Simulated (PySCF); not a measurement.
# BH3F− (SMILES [H][B-]([H])([H])F) at CCSD(T)/STO-6G

What is the energy change on altering one bond length of BH3F− at CCSD(T)/STO-6G? The job is set up through a Python script.

Program for the calculation: PySCF 2.14.0.

8 further runs of the same task are left out: 8 set aside as unsound or not needed.

### 1 Starting point

BH3F− has 5 atoms, charge -1, and is taken as a singlet. SMILES: `[H][B-]([H])([H])F`. Geometry: relaxed at GFN2-xTB.

Bond lengths: B1–F2 1.447 Å, B1–H3 1.227 Å, B1–H4 1.228 Å, B1–H5 1.226 Å. Angles: F2–B1–H3 108.4°, F2–B1–H4 108.4°, F2–B1–H5 108.4°, H3–B1–H4 110.5°, H3–B1–H5 110.6°, H4–B1–H5 110.5°.

### 2 The energy at CCSD(T)/STO-6G

input.py

```python
# [BFH3]-
from pyscf import gto, scf, cc

molecule = gto.M(
    atom=[
    ('B', (-0.000350, 0.000360, -0.057130)),
    ('F', (0.012500, -0.020940, 1.389230)),
    ('H', (1.160070, 0.011720, -0.454270)),
    ('H', (-0.590550, 1.012650, -0.424140)),
    ('H', (-0.581670, -1.003790, -0.453700)),
],
    charge=-1,
    basis='sto-6g',
    max_memory=1860,
    verbose=4,
)

hf = scf.RHF(molecule)
hf.conv_tol = 1e-10
hf.kernel()
if not hf.converged:
    hf = hf.newton().run(hf.mo_coeff, hf.mo_occ)

mycc = cc.CCSD(hf, frozen=2)
mycc.kernel()
e_t = mycc.ccsd_t()
e_final = mycc.e_tot + e_t
print('E(%s) = %.9f' % ('CCSD(T)', e_final))
```

Launch:

```
$ OMP_NUM_THREADS=1 python input.py
```

What it wrote:

```text
PySCF version 2.14.0

[INPUT] num. atoms = 5
[INPUT] num. electrons = 18
[INPUT] charge = -1
[INPUT] spin (= nelec alpha-beta = 2S) = 0
[INPUT] symmetry False subgroup None
[INPUT] Mole.unit = angstrom
[INPUT] Symbol           X                Y                Z      unit          X                Y                Z       unit  Magmom
[INPUT]  1 B     -0.000350000000   0.000360000000  -0.057130000000 AA   -0.000661404144   0.000680301405  -0.107960053496 Bohr   0.0
[INPUT]  2 F      0.012500000000  -0.020940000000   1.389230000000 AA    0.023621576557  -0.039570865048   2.625264224030 Bohr   0.0
[INPUT]  3 H      1.160070000000   0.011720000000  -0.454270000000 AA    2.192214585324   0.022147590180  -0.858445886606 Bohr   0.0
[INPUT]  4 H     -0.590550000000   1.012650000000  -0.424140000000 AA   -1.115977762862   1.913631160041  -0.801508438473 Bohr   0.0
[INPUT]  5 H     -0.581670000000  -1.003790000000  -0.453700000000 AA   -1.099196994876  -1.896888186577  -0.857368742715 Bohr   0.0

nuclear repulsion = 30.2969866489304
number of shells = 9
number of NR pGTOs = 78
number of NR cGTOs = 13
basis = sto-6g
ecp = {}

******** <class 'pyscf.scf.hf.RHF'> ********
method = RHF
initial guess = minao
damping factor = 0
level_shift factor = 0
DIIS = <class 'pyscf.scf.diis.CDIIS'>
diis_start_cycle = 1
diis_space = 8
diis_damp = 0
SCF conv_tol = 1e-10
SCF conv_tol_grad = None
SCF max_cycles = 50
direct_scf = True
direct_scf_tol = 1e-13
Set gradient conv threshold to 1e-05
Initial guess from minao.
init E= -125.034690124215
  HOMO = -0.304224365110168  LUMO = 0.43325284457597  gap/eV = 20.06778
cycle= 1 E= -125.186755374477  delta_E= -0.152  |g|= 0.318  |ddm|= 2.13
  HOMO = 0.0396316693513132  LUMO = 0.972992971281858  gap/eV = 25.39805
cycle= 2 E= -125.234174413762  delta_E= -0.0474  |g|= 0.0585  |ddm|= 0.536
  HOMO = -0.0371769064963677  LUMO = 0.969532972134629  gap/eV = 27.39397
cycle= 3 E= -125.235871870797  delta_E= -0.0017  |g|= 0.0141  |ddm|= 0.101
  HOMO = -0.0387032336749027  LUMO = 0.965977827646496  gap/eV = 27.33876
cycle= 4 E= -125.235996548986  delta_E= -0.000125  |g|= 0.00232  |ddm|= 0.0326
  HOMO = -0.0385091021174809  LUMO = 0.967295762219611  gap/eV = 27.36934
cycle= 5 E= -125.235999835426  delta_E= -3.29e-06  |g|= 0.000373  |ddm|= 0.00568
  HOMO = -0.0386758794053729  LUMO = 0.967169469203872  gap/eV = 27.37045
cycle= 6 E= -125.235999912961  delta_E= -7.75e-08  |g|= 1e-05  |ddm|= 0.00086
  HOMO = -0.0386782571284827  LUMO = 0.967161726110285  gap/eV = 27.37030
cycle= 7 E= -125.235999912999  delta_E= -3.83e-11  |g|= 1e-06  |ddm|= 1.79e-05
  HOMO = -0.0386784041658035  LUMO = 0.967161990032766  gap/eV = 27.37031
Extra cycle  E= -125.235999913  delta_E= -3.13e-13  |g|= 2.09e-07  |ddm|= 1.29e-06
converged SCF energy = -125.235999913

******** <class 'pyscf.cc.ccsd.CCSD'> ********
CC2 = 0
CCSD nocc = 7, nmo = 11
frozen orbitals 2
max_cycle = 50
direct = 0
conv_tol = 1e-07
conv_tol_normt = 1e-05
diis_space = 6
diis_start_cycle = 0
diis_start_energy_diff = 1e+09
Init t2, MP2 energy = -125.290360463996  E_corr(MP2) -0.0543605509965936
Init E_corr(CCSD) = -0.0543605509966062
cycle = 1  E_corr(CCSD) = -0.0676106105608703  dE = -0.0132500596  norm(t1,t2) = 0.0371903
cycle = 2  E_corr(CCSD) = -0.0724605903118656  dE = -0.00484997975  norm(t1,t2) = 0.0133451
cycle = 3  E_corr(CCSD) = -0.0748608066406158  dE = -0.00240021633  norm(t1,t2) = 0.00501594
cycle = 4  E_corr(CCSD) = -0.0750406618304256  dE = -0.00017985519  norm(t1,t2) = 0.000933092
cycle = 5  E_corr(CCSD) = -0.0750378507496408  dE = 2.81108078e-06  norm(t1,t2) = 0.000332948
cycle = 6  E_corr(CCSD) = -0.0750399772559181  dE = -2.12650628e-06  norm(t1,t2) = 3.49254e-05
cycle = 7  E_corr(CCSD) = -0.0750402196059739  dE = -2.42350056e-07  norm(t1,t2) = 1.03031e-05
cycle = 8  E_corr(CCSD) = -0.0750401810164349  dE = 3.8589539e-08  norm(t1,t2) = 2.13507e-06
CCSD converged
E(CCSD) = -125.3110400940162  E_corr = -0.07504018101643495
CCSD(T) correction = -0.000994533719908694
E(CCSD(T)) = -125.312034628
```

Run time: 1 s. Hardware: 1 thread of Arm Neoverse N1, shared host; peak memory 0.1 GiB.

### 3 The distorted shape

geometry.xyz

```xyz
5
BFH3
B     -0.002920     0.004620    -0.346413
F      0.012500    -0.020940     1.389230
H      1.157500     0.015980    -0.743553
H     -0.593120     1.016910    -0.713423
H     -0.584240    -0.999530    -0.742983
```

calc.py

```python
from pyscf import gto, cc

molecule = gto.Mole()
molecule.atom = 'geometry.xyz'
molecule.basis = 'sto-6g'
molecule.verbose = 3
molecule.max_memory = 1860
molecule.charge = -1
molecule.build()

mf = molecule.RHF()
mf.conv_tol = 1e-10
mf.kernel()
if not mf.converged:
    mf = mf.newton().run(mf.mo_coeff, mf.mo_occ)

mycc = cc.CCSD(mf, frozen=2)
mycc.kernel()
e_t = mycc.ccsd_t()
e_final = mycc.e_tot + e_t
print('Final energy', e_final)
```

Launch:

```
$ OMP_NUM_THREADS=1 python calc.py
```

What it wrote:

```text
converged SCF energy = -125.185491038311
E(CCSD) = -125.2731654010837  E_corr = -0.08767436277309217
CCSD(T) correction = -0.00103495272419085
Final energy -125.27420035380788
```

Wall time 1.3 s (1 thread of Arm Neoverse N1, shared host); peak memory 0.12 GiB.

### 4 Summary of results

Level: CCSD(T)/STO-6G, 2 core orbitals frozen.

| quantity | value |
| --- | --- |
| first shape: total energy | -125.31203 Eh |
| first shape: HOMO energy (Hartree–Fock orbitals) | -1.05 eV |
| first shape: LUMO energy (Hartree–Fock orbitals) | 26.32 eV |
| first shape: HOMO–LUMO gap (to an unbound level, set by the basis) | 27.37 eV |
| first shape: correlation energy (2 core orbitals frozen) | -76.0 mEh |
| first shape: (T) correction | -0.99 mEh |
| first shape: T1 diagnostic | 0.007 |
| distorted shape: total energy | -125.27420 Eh |
| distorted shape: HOMO energy (Hartree–Fock orbitals) | -1.41 eV |
| distorted shape: LUMO energy (Hartree–Fock orbitals) | 21.31 eV |
| distorted shape: HOMO–LUMO gap (to an unbound level, set by the basis) | 22.72 eV |
| distorted shape: correlation energy (2 core orbitals frozen) | -88.7 mEh |
| distorted shape: (T) correction | -1.03 mEh |
| distorted shape: T1 diagnostic | 0.012 |
| energy change with the B1–F2 bond stretched from 1.447 to 1.736 Å | 1.030 eV |

**Reading.** With the B1–F2 bond stretched from 1.447 to 1.736 Å the energy rises by 1.03 eV (99 kJ/mol). The first shape isn't relaxed at this level, so the change isn't measured from a minimum. The minimal basis adds a large error of its own. The triples (first shape) make up 1.3 % of the correlation energy. The triples (distorted shape) make up 1.2 % of the correlation energy.
